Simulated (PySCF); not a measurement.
Ligands exchanged one at a time, B Cl-CH3. All species are isolated molecules in the gas phase. Strings in code marks are SMILES.

The four lowest singlet excitations (Tamm–Dancoff). Method: PySCF with B3LYP-D3(BJ)/def2-TZVP // PBE0-D4/def2-TZVP. B3LYP has the VWN-RPA correlation part, as in Gaussian. Excitations are Tamm–Dancoff values on a coarser integration grid. The basis has no diffuse functions, so Rydberg states are missing or too high.

| state | energy (eV) | wavelength (nm) | oscillator strength |
|---|---|---|---|
| S1 | 5.61 | 221 | 0.000 |
| S2 | 6.48 | 191 | 0.000 |
| S3 | 6.48 | 191 | 0.000 |
| S4 | 7.10 | 175 | 0.153 |

Which member gives these states?
A) `CB(C)Cl`
B) `ClB(Cl)Cl`
C) `CB(Cl)Cl`
D) `CB(C)C`

B, `ClB(Cl)Cl`
